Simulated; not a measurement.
Born–Oppenheimer molecular dynamics of CH4BCl (7 atoms, charge 0, multiplicity 1). It starts at the highest image of a converged band. Of that band: Neighbouring images differ by up to 2.1 eV, so the band resolves the path poorly. A vibrational analysis at the climbing image gives one clearly imaginary mode, 1201i cm⁻¹: a first-order saddle point.

Computed with an electronic-structure code, RKS PBE-D4/def2-SVP.

- ensemble: NVE (velocity Verlet)
- time step: 0.5 fs
- steps asked: 200
- starting velocities drawn for: 100 K
- seed: 8744

Frames 1 fs apart, positions in Å.

Velocities at 40.0 fs (Å/ps):

```
B -29.98 -2.87 -6.60
H 18.97 15.90 38.83
C 23.50 -1.52 -6.64
H 13.75 -4.01 4.91
H 9.55 4.97 3.42
H 23.73 -4.69 -19.02
Cl -0.70 1.04 3.46
```

```xyz
7
Properties=species:S:1:pos:R:3 time_fs=40.0 energy_less_start_eV=-1.045 T=1716
B -1.155 0.118 0.707
H 1.769 0.276 0.970
C 2.258 0.001 -0.007
H 2.122 -1.087 -0.187
H 1.880 0.666 -0.816
H 3.301 0.196 0.124
Cl -0.982 -0.349 -1.004
7
Properties=species:S:1:pos:R:3 time_fs=41.0 energy_less_start_eV=-1.014 T=1669
B -1.185 0.115 0.700
H 1.789 0.291 1.005
C 2.281 0.000 -0.013
H 2.135 -1.090 -0.183
H 1.889 0.669 -0.812
H 3.331 0.192 0.105
Cl -0.982 -0.348 -1.001
7
Properties=species:S:1:pos:R:3 time_fs=42.0 energy_less_start_eV=-0.992 T=1636
B -1.215 0.112 0.692
H 1.813 0.302 1.026
C 2.303 -0.001 -0.019
H 2.146 -1.089 -0.181
H 1.898 0.668 -0.807
H 3.373 0.190 0.087
Cl -0.983 -0.347 -0.997
7
Properties=species:S:1:pos:R:3 time_fs=43.0 energy_less_start_eV=-0.997 T=1644
B -1.245 0.108 0.684
H 1.845 0.307 1.030
C 2.324 -0.002 -0.022
H 2.156 -1.086 -0.181
H 1.906 0.663 -0.801
H 3.420 0.188 0.069
Cl -0.984 -0.345 -0.993
7
Properties=species:S:1:pos:R:3 time_fs=44.0 energy_less_start_eV=-1.031 T=1695
B -1.275 0.105 0.676
H 1.884 0.307 1.015
C 2.345 -0.002 -0.024
H 2.165 -1.080 -0.183
H 1.914 0.656 -0.796
H 3.464 0.186 0.051
Cl -0.985 -0.344 -0.989
7
Properties=species:S:1:pos:R:3 time_fs=45.0 energy_less_start_eV=-1.076 T=1764
B -1.304 0.102 0.667
H 1.929 0.302 0.985
C 2.366 -0.002 -0.024
H 2.172 -1.074 -0.186
H 1.921 0.647 -0.793
H 3.501 0.182 0.031
Cl -0.986 -0.343 -0.985
7
Properties=species:S:1:pos:R:3 time_fs=46.0 energy_less_start_eV=-1.093 T=1789
B -1.334 0.098 0.658
H 1.977 0.294 0.947
C 2.389 -0.001 -0.023
H 2.179 -1.069 -0.191
H 1.928 0.637 -0.792
H 3.526 0.176 0.010
Cl -0.987 -0.342 -0.981
7
Properties=species:S:1:pos:R:3 time_fs=47.0 energy_less_start_eV=-1.058 T=1736
B -1.364 0.095 0.649
H 2.023 0.287 0.914
C 2.412 0.001 -0.022
H 2.186 -1.064 -0.198
H 1.935 0.627 -0.793
H 3.539 0.168 -0.013
Cl -0.988 -0.341 -0.977
7
Properties=species:S:1:pos:R:3 time_fs=48.0 energy_less_start_eV=-1.021 T=1681
B -1.393 0.091 0.641
H 2.063 0.285 0.898
C 2.437 0.002 -0.022
H 2.193 -1.060 -0.205
H 1.943 0.617 -0.795
H 3.543 0.159 -0.036
Cl -0.989 -0.340 -0.973
7
Properties=species:S:1:pos:R:3 time_fs=49.0 energy_less_start_eV=-1.043 T=1714
B -1.423 0.088 0.632
H 2.092 0.290 0.907
C 2.462 0.002 -0.024
H 2.201 -1.056 -0.213
H 1.952 0.608 -0.799
H 3.543 0.148 -0.060
Cl -0.989 -0.338 -0.969
7
Properties=species:S:1:pos:R:3 time_fs=50.0 energy_less_start_eV=-1.081 T=1770
B -1.453 0.085 0.625
H 2.114 0.302 0.938
C 2.488 0.002 -0.027
H 2.210 -1.053 -0.220
H 1.963 0.598 -0.803
H 3.548 0.138 -0.086
Cl -0.990 -0.337 -0.965
7
Properties=species:S:1:pos:R:3 time_fs=51.0 energy_less_start_eV=-1.072 T=1757
B -1.483 0.082 0.617
H 2.133 0.315 0.978
C 2.513 0.002 -0.032
H 2.221 -1.050 -0.226
H 1.977 0.590 -0.807
H 3.564 0.130 -0.112
Cl -0.991 -0.336 -0.961
```

Of the whole run (100 fs, mean temperature of the second half 1669 K): The conserved energy stayed within 0.2 meV per atom of its start (net change -0.034 meV per atom), so the integration is sound. The system heated up, since it started high on the potential surface and ran downhill. A run of 0.1 ps of so small a system gives no equilibrium averages. The orbitals stay closed-shell, which can raise the energy where a bond breaks towards radicals; this wasn't checked here.

Time of the run: 87 s on 1 thread of AMD EPYC 9R45 96-Core Processor (Zen 5), on a shared host, peak memory 0.12 GiB.
